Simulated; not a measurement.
P₂⁺, quartet in cc-pVTZ: errors against UCCSDT(Q)

Geometry: that of the P2, triplet, kept fixed.

```xyz
2

P     0.0000    0.0000    0.0000
P     0.0000    0.0000    2.0558
```

Basis cc-pVTZ. Correlated methods freeze the noble-gas cores, which leaves 9 electrons in 58 orbitals. Prefix R: restricted or restricted open-shell reference; prefix U: unrestricted. Active spaces: valence = (9e, 8o) chosen from the atoms' valence shells.

Full CI isn't at hand for all of this; UCCSDT(Q) serves as the reference, and is uncertain by about the last step of the cluster series. The frozen core follows each run's orbitals, which can shift R against U totals by a few meV.

For open shells CISD is restricted-active-space CI with the open shells as a complete middle space.

The UHF ⟨S²⟩ is 3.791, the T1 diagnostic (RCCSD) is 0.0221 and the largest doubles amplitude (RCCSD) is 0.056. The T1 diagnostic (UCCSD) is 0.0189.

Q: From what is known of these methods and the diagnostics, rank them by the size of their error in total energy against UCCSDT(Q) in cc-pVTZ, smallest first (an estimate: the text doesn't fix the numbers).
A. RCCSDT
B. RCCSD(T)
C. RCCSD
D. RCCSDT(Q)
E. CISD

A: D (0.2 kJ/mol), A (1.8 kJ/mol), B (6.4 kJ/mol), C (35.1 kJ/mol), E (73.8 kJ/mol).

All errors are against UCCSDT(Q) in cc-pVTZ. Within each family the higher level lies nearer, as is usual though not guaranteed.

Natural occupations of CASSCF (valence space) about the gap: 1.987 1.974 1.964 1.003 0.998 0.993 0.041 0.040; effectively unpaired electrons, Σ n²(2−n)², 3.02.

Run times: 90 timed runs behind this (inputs of 2 atoms) needed 0.72 s to 2.6 min of wall time each (median 7 s), on one thread of Arm Neoverse V1. Among them: CCSD(T)/cc-pVTZ (10 runs), 2.8 to 28 s each; CCSDT(Q)/cc-pVTZ (10 runs), 26 s to 2.6 min each. Launch command: `dft run in.yaml --threads 1 --pin off --events-out ev --progress --plain --max-ram 2393MiB`. This isn't a like-for-like benchmark. The hosts were shared, so the times are rough. The program was a development build.
